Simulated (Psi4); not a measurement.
# PNH4 (SMILES N=[PH3]): levels of theory compared

We compute a comparison of 5 runs (HF/3-21G, HF/def2-SVP, B3LYP/6-31G*, OMP2/cc-pwCVDZ) of PNH4. 

The calculation is run with Psi4 1.11.

1 further run of the same task is left out (it didn't finish).

**1. Starting point**

PNH4: 6 atoms, total charge 0, spin state singlet. SMILES: `N=[PH3]`. The coordinates come from a GFN2-xTB relaxation.

Bond lengths: N1–P2 1.541 Å, N1–H3 1.008 Å, P2–H4 1.400 Å, P2–H5 1.400 Å, P2–H6 1.376 Å. Angles: N1–P2–H4 122.7°, N1–P2–H5 122.7°, N1–P2–H6 107.3°, P2–N1–H3 115.5°, H4–P2–H5 97.9°, H4–P2–H6 101.3°, H5–P2–H6 101.2°.

**2. Energy and forces at HF/3-21G (run 1)**

h4np.xyz reads:

```xyz
6
H4NP
N      0.614450    -0.712610     0.868100
P     -0.156770     0.225050    -0.081540
H      1.035260    -1.519270     0.433750
H     -1.299680    -0.179570    -0.781270
H      0.465280     0.930830    -1.118320
H     -0.658550     1.255570     0.679280
```

h4np.py reads:

```python
import psi4

psi4.set_memory('1600 MB')
psi4.set_num_threads(1)
psi4.set_output_file('run.log', False)

with open('h4np.xyz') as f:
    atoms = ''.join(f.readlines()[2:])
molecule = psi4.geometry('0 1\n' + atoms + 'symmetry c1')

psi4.set_options(dict(basis='3-21G', reference='rhf', puream=True, e_convergence=1e-09, d_convergence=1e-08, scf_type='pk'))

e = psi4.gradient("scf")
print('gradient / Eh bohr^-1')
print(e.np.round(6))
for k, v in sorted(psi4.core.scalar_variables().items()):
    print(f'{k:45s} {v:18.10f}')
```

The run is started by

```sh
$ python h4np.py
```

run.log:

```text
[...]
  Running in c1 symmetry.
[...]
  Nuclear repulsion =   66.191009531758780
[...]
  Multiplicity = 1
[...]
  Nalpha       = 13
  Nbeta        = 13
[...]
    Number of basis functions: 30
[...]
   @RHF iter   1:  -395.18144660904414   -4.11433e-02   1.61437e-02 DIIS/ADIIS
[...]
   @RHF iter  11:  -395.31222062609766   -9.09495e-13   4.70966e-09 DIIS
[...]
    Orbital Energies [Eh]
    ---------------------
    Doubly Occupied:
       1A    -79.471951     2A    -15.407538     3A     -7.547042
       4A     -5.434287     5A     -5.431951     6A     -5.431420
       7A     -1.141489     8A     -0.874024     9A     -0.635945
      10A     -0.594028    11A     -0.559939    12A     -0.376381
      13A     -0.337710
[...]
  @RHF Final Energy:  -395.31222062609766
   => Energetics <=
    Nuclear Repulsion Energy =             66.1910095317587803
    One-Electron Energy =                -676.5190506058431765
    Two-Electron Energy =                 215.0158204479866981
    Total Energy =                       -395.3122206260976554
[...]
  -Total Gradient:
     Atom            X                  Y                   Z
    ------   -----------------  -----------------  -----------------
       1       -0.050411128833     0.065300573243    -0.049405865687
       2        0.046832051760    -0.060533174042     0.046698094271
       3       -0.005352455024     0.006057205831    -0.007819030012
       4        0.008072321282     0.003122800334     0.005223505167
       5       -0.004537935870    -0.004727738934     0.007640440529
       6        0.005397146685    -0.009219666432    -0.002337144267
[...]
```

Standard output:

```text
gradient / Eh bohr^-1
[[-0.050411  0.065301 -0.049406]
 [ 0.046832 -0.060533  0.046698]
 [-0.005352  0.006057 -0.007819]
 [ 0.008072  0.003123  0.005224]
 [-0.004538 -0.004728  0.00764 ]
 [ 0.005397 -0.00922  -0.002337]]
CURRENT ENERGY                                   -395.3122206261
CURRENT REFERENCE ENERGY                         -395.3122206261
DD SOLVATION ENERGY                                 0.0000000000
HF KINETIC ENERGY                                 395.3331760643
HF POTENTIAL ENERGY                              -790.6453966904
HF TOTAL ENERGY                                  -395.3122206261
HF VIRIAL RATIO                                     1.9999469930
NUCLEAR REPULSION ENERGY                           66.1910095318
ONE-ELECTRON ENERGY                              -676.5190506058
PCM POLARIZATION ENERGY                             0.0000000000
PE ENERGY                                           0.0000000000
SCF ITERATION ENERGY                             -395.3122206261
SCF ITERATIONS                                     11.0000000000
SCF TOTAL ENERGY                                 -395.3122206261
TWO-ELECTRON ENERGY                               215.0158204480
```

Run time: 1.9 s. Hardware: 1 thread of Intel Xeon 6975P-C (Granite Rapids), shared host; peak memory 0.18 GiB.

**3. The energy at HF/def2-SVP (run 2)**

h4np.json reads:

```json
{
  "schema_name": "qcschema_input",
  "schema_version": 1,
  "molecule": {
    "schema_name": "qcschema_molecule",
    "schema_version": 2,
    "symbols": ["N", "P", "H", "H", "H", "H"],
    "geometry": [1.16114222, -1.34663773, 1.64047125, -0.29625236, 0.42528286, -0.15408827, 1.95635787, -2.87100421, 0.81966871, -2.45603925, -0.33933812, -1.47638633, 0.87925177, 1.75901377, -2.11331852, -1.24447914, 2.37268343, 1.28365316],
    "molecular_charge": 0,
    "molecular_multiplicity": 1,
    "fix_symmetry": "c1",
    "fix_com": true,
    "fix_orientation": true
  },
  "driver": "energy",
  "model": {
    "method": "hf",
    "basis": "def2-SVP"
  },
  "keywords": {
    "puream": true,
    "e_convergence": 1e-09,
    "d_convergence": 1e-08,
    "scf_type": "pk"
  }
}
```

The run is started by

```sh
$ psi4 --qcschema h4np.json -n 1 --memory 1600MB
```

stdout:

```text
[...]
  Running in c1 symmetry.
[...]
  Nuclear repulsion =   66.191009593928186
[...]
  Multiplicity = 1
[...]
  Nalpha       = 13
  Nbeta        = 13
[...]
    Number of basis functions: 52
[...]
   @RHF iter   1:  -397.15302612187287   -5.93201e-02   9.83774e-03 ADIIS/DIIS
[...]
   @RHF iter  11:  -397.29862750304591   -1.14824e-11   7.88327e-09 DIIS
[...]
    Orbital Energies [Eh]
    ---------------------
    Doubly Occupied:
       1A    -79.990093     2A    -15.482599     3A     -7.552467
       4A     -5.453891     5A     -5.453258     6A     -5.453190
       7A     -1.110174     8A     -0.846181     9A     -0.627086
      10A     -0.581970    11A     -0.557266    12A     -0.399196
      13A     -0.357799
[...]
  @RHF Final Energy:  -397.29862750304591
   => Energetics <=
    Nuclear Repulsion Energy =             66.1910095939281860
    One-Electron Energy =                -679.2489363683647525
    Two-Electron Energy =                 215.7592992713906597
    Total Energy =                       -397.2986275030458501
[...]
 Multipole Moments:
 ------------------------------------------------------------------------------------
     Multipole            Electronic (a.u.)      Nuclear  (a.u.)        Total (a.u.)
 ------------------------------------------------------------------------------------
 L = 1.  Multiply by 2.5417464519 to convert [e a0] to [Debye]
 Dipole X            :         -3.3206451            2.8193014           -0.5013437
 Dipole Y            :          2.5655157           -2.1258663            0.4396494
 Dipole Z            :         -8.8474950            7.6855917           -1.1619032
 Magnitude           :                                                    1.3396478
[...]
```

The result, in JSON:

```text
{
 "driver": "energy",
 "model": {
  "method": "hf",
  "basis": "def2-SVP"
 },
 "success": true,
 "return_result": -397.2986275030459,
 "properties": {
  "calcinfo_nbasis": 52,
  "calcinfo_nmo": 52,
  "calcinfo_nalpha": 13,
  "calcinfo_nbeta": 13,
  "calcinfo_natom": 6,
  "nuclear_repulsion_energy": 66.19100959392819,
  "return_energy": -397.2986275030459,
  "scf_one_electron_energy": -679.2489363683648,
  "scf_two_electron_energy": 215.75929927139066,
  "scf_dipole_moment": [-0.5013436848525181, 0.43964938633810835, -1.161903241728064],
  "scf_total_energy": -397.2986275030459,
  "scf_iterations": 11
 }
}
```

Wall time 1.6 s (1 thread of Intel Xeon 6975P-C (Granite Rapids), shared host); peak memory 0.2 GiB.

Runs 3 to 4 aren't shown in full; the table further down has their settings and results.

**4. The energy at OMP2/cc-pwCVDZ (density fitting, density fitting for correlation, Cartesian functions) (run 5)**

job.json reads:

```json
{
  "schema_name": "qcschema_input",
  "schema_version": 1,
  "molecule": {
    "schema_name": "qcschema_molecule",
    "schema_version": 2,
    "symbols": ["N", "P", "H", "H", "H", "H"],
    "geometry": [1.16114222, -1.34663773, 1.64047125, -0.29625236, 0.42528286, -0.15408827, 1.95635787, -2.87100421, 0.81966871, -2.45603925, -0.33933812, -1.47638633, 0.87925177, 1.75901377, -2.11331852, -1.24447914, 2.37268343, 1.28365316],
    "molecular_charge": 0,
    "molecular_multiplicity": 1,
    "fix_symmetry": "c1"
  },
  "driver": "energy",
  "model": {
    "method": "omp2",
    "basis": "cc-pwCVDZ"
  },
  "keywords": {
    "reference": "rhf",
    "scf_type": "df",
    "mp2_type": "df",
    "screening": "density",
    "print": 2,
    "puream": false
  }
}
```

The run is started by

```sh
$ psi4 --qcschema job.json -n 1 --memory 1600MB
```

stdout:

```text
[...]
  Running in c1 symmetry.
[...]
  Nuclear repulsion =   66.191009593928186
[...]
  Multiplicity = 1
[...]
  Nalpha       = 13
  Nbeta        = 13
[...]
   @DF-RHF iter   1:  -397.31804352024119   -9.72834e-02   7.89065e-03 DIIS/ADIIS
[...]
   @DF-RHF iter  12:  -397.46483444620702   -1.53477e-12   1.85992e-09 DIIS
[...]
  @DF-RHF Final Energy:  -397.46483444620702
   => Energetics <=
    Nuclear Repulsion Energy =             66.1910095939281860
    One-Electron Energy =                -679.5831357395892383
    Two-Electron Energy =                 215.9272916994540026
    Total Energy =                       -397.4648344462069645
[...]
 Multipole Moments:
 ------------------------------------------------------------------------------------
     Multipole            Electronic (a.u.)      Nuclear  (a.u.)        Total (a.u.)
 ------------------------------------------------------------------------------------
 L = 1.  Multiply by 2.5417464519 to convert [e a0] to [Debye]
 Dipole X            :          0.0111551           -0.4762264           -0.4650713
 Dipole Y            :          0.0094170            0.3972499            0.4066668
 Dipole Z            :          0.0930858           -1.1746566           -1.0815708
 Magnitude           :                                                    1.2455781
[...]
	Warning: cc_lambda option is changed to TRUE
	For this residual convergence, default PCG convergence is:     1.00e-07
[...]
	Number of basis functions in the DF-HF basis: 311
[...]
	DF-MP2 Total Energy (a.u.)         :  -397.96471125758177
[...]
	DF-MP2 Total Energy (a.u.)         :  -397.97061400532539
[...]
	DF-OMP2 Total Energy (a.u.)        :  -397.97061400152569
[...]
```

The result, in JSON:

```text
{
 "driver": "energy",
 "model": {
  "method": "omp2",
  "basis": "cc-pwCVDZ"
 },
 "success": true,
 "return_result": -397.9706140015257,
 "properties": {
  "calcinfo_nbasis": 68,
  "calcinfo_nmo": 68,
  "calcinfo_nalpha": 13,
  "calcinfo_nbeta": 13,
  "calcinfo_natom": 6,
  "nuclear_repulsion_energy": 66.19100959392819,
  "return_energy": -397.9706140015257,
  "scf_one_electron_energy": -679.5831357395892,
  "scf_two_electron_energy": 215.927291699454,
  "scf_dipole_moment": [-0.46507130205198843, 0.406666844526677, -1.0815708480413277],
  "scf_total_energy": -397.464834446207,
  "scf_iterations": 12,
  "mp2_singles_energy": 0.0,
  "mp2_doubles_energy": -0.49987681137474943,
  "mp2_correlation_energy": -0.4998768113747474,
  "mp2_total_energy": -397.96471125758177
 }
}
```

It took 2.9 s on 1 thread of Intel Xeon 6975P-C (Granite Rapids), shared host; peak memory 0.27 GiB.

**5. Overview of the runs**

```
run                                                                                   level      task  Cartesian functions  energy (Eh)  dipole moment (D)  HOMO energy (eV)  LUMO energy (eV)  wall time
  1                                                                                HF/3-21G  gradient                   no  -395.312221               3.51             -9.19              4.95      1.9 s
  2                                                                             HF/def2-SVP    energy                   no  -397.298628               3.41             -9.74              4.61      1.6 s
  3                                                      B3LYP/6-31G* (Cartesian functions)    energy                  yes  -398.443939               2.82             -6.26              0.60      6.3 s
  4                       OMP2/cc-pwCVDZ (density fitting, density fitting for correlation)    energy                   no  -397.957653                  –             -9.71              4.47      3.6 s
  5  OMP2/cc-pwCVDZ (density fitting, density fitting for correlation, Cartesian functions)    energy                  yes  -397.970614                  –             -9.72              4.42      2.9 s
```

**6. Summary of results**

| quantity | value |
| --- | --- |
| run 5: total energy | -397.97061 Eh |
| run 5: HOMO energy (Hartree–Fock orbitals) | -9.72 eV |
| run 5: LUMO energy (Hartree–Fock orbitals) | 4.42 eV |
| run 5: HOMO–LUMO gap (Hartree–Fock orbitals) | 14.14 eV |
| run 5: correlation energy | -505.8 mEh |

In words: Over runs 1, 2, 3 the dipole moment (its size) runs from 2.82 D (B3LYP/6-31G*) to 3.51 D (HF/3-21G). The two ends differ in method and basis. Over runs 1, 2, 3 the HOMO–LUMO gap runs from 6.86 eV (B3LYP/6-31G*) to 14.34 eV (HF/def2-SVP). All runs together took 16 s, the longest 6.3 s.
